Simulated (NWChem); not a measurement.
## Ionisation of phenol (C6H6O)

```
C
O 1 1.3592
H 2 0.9661 1 109.44
C 1 1.4025 2 122.58 3 0.00
H 4 1.0951 1 119.74 2 0.00
C 4 1.3980 5 120.27 1 180.00
H 6 1.0932 4 119.31 5 0.00
C 6 1.3972 7 120.16 4 180.00
H 8 1.0922 6 120.37 7 0.00
C 8 1.4003 9 120.41 6 180.00
H 10 1.0933 8 119.94 9 0.00
C 10 1.3948 11 119.28 8 180.00
H 12 1.0919 10 121.53 11 0.00
```
Charge 0, spin multiplicity 1.

The numbers come from NWChem runs, not from measurements. Structure: optimised with B3LYP/def2-SVP, held to Cs symmetry and with no frequency check, so it may be a saddle point. It is one conformer; others weren't searched.

Basis set: def2-SVP. −ε marks an orbital energy of the parent.

B3LYP has NWChem's definition, with VWN1-RPA local correlation.

Question: For the first vertical ionisation energy, −ε(HOMO) of HF gives 8.58 eV and −ε(HOMO) of BHandHLYP gives 7.30 eV. What do −ε(HOMO) of PBE, −ε(HOMO) of PBE0, −ε(HOMO) of B3LYP give?

Answer: −ε(HOMO) of PBE: 5.32 eV; −ε(HOMO) of PBE0: 6.44 eV; −ε(HOMO) of B3LYP: 6.16 eV.
